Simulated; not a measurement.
The input, for the program:

```yaml
crystal:
  periodic: [false, false, false]
  atoms:
    - {symbol: Si, position_ang: [0.000000, 0.000000, 0.491574]}
    - {symbol: C, position_ang: [0.000000, 0.000000, -1.176602]}
    - {symbol: H, position_ang: [0.000000, 1.247023, 1.286284]}
    - {symbol: H, position_ang: [0.000000, -1.247023, 1.286284]}
    - {symbol: H, position_ang: [0.000000, 0.000000, -2.249409]}
basis:
  gaussian: {orbitals: cc-pVDZ}
magnetization: {spin_polarized: false, initial_magnetization: 1}
correlation: {active_space: {ras: {orbitals: [5, 1, 35], electrons: 11, max_holes: 2, max_particles: 2}, fixed_orbitals: true}}
accuracy: high
```

```sh
$ dft run in.yaml --threads 1 --pin off --events-out ev --progress --plain --max-ram 2393MiB
```

The program prints:

```
1003 factors; integrals over basis functions are off by at most 4.0e-9 eV
mean field evaluation 1: about -8934.6682 eV, gradient 2.0e1 eV
mean field evaluation 2: about -8934.6763 eV, gradient 2.0e1 eV
mean field evaluation 4: about -8936.5013 eV, gradient 2.7e0 eV
mean field evaluation 8: about -8936.5418 eV, gradient 4.8e-4 eV
mean field evaluation 16: about -8935.1086 eV, gradient 3.4e-3 eV
mean field evaluation 32: about -8935.7096 eV, gradient 3.2e0 eV
mean field -8936.54183834 eV, -328.4118551533 hartree, gradient 8.8e-8 eV, S^2 0.750000; 5 other end points of the search recorded, 0 dependent functions left out
reference -8936.54183834 eV, -328.4118551533 hartree; 12, 11 occupied and 35, 36 virtual orbitals, 1003 factors
state -8942.73865570 eV, -328.6395839910 hartree
Total energy: -8942.73865570 eV, -328.6395839910 hartree
```

Natural occupations: 1.9754 1.9704 1.9662 1.9639 1.9300 0.9911 0.0539 0.0272 0.0173 0.0147 0.0140 0.0077 0.0072 0.0071 0.0064 0.0059 0.0056 0.0050 0.0041 0.0039 0.0036 0.0033 0.0025 0.0023.

Ran on 1 thread of AMD EPYC 9R45, shared host: 2.3 s wall, 0.17 GiB peak host memory.
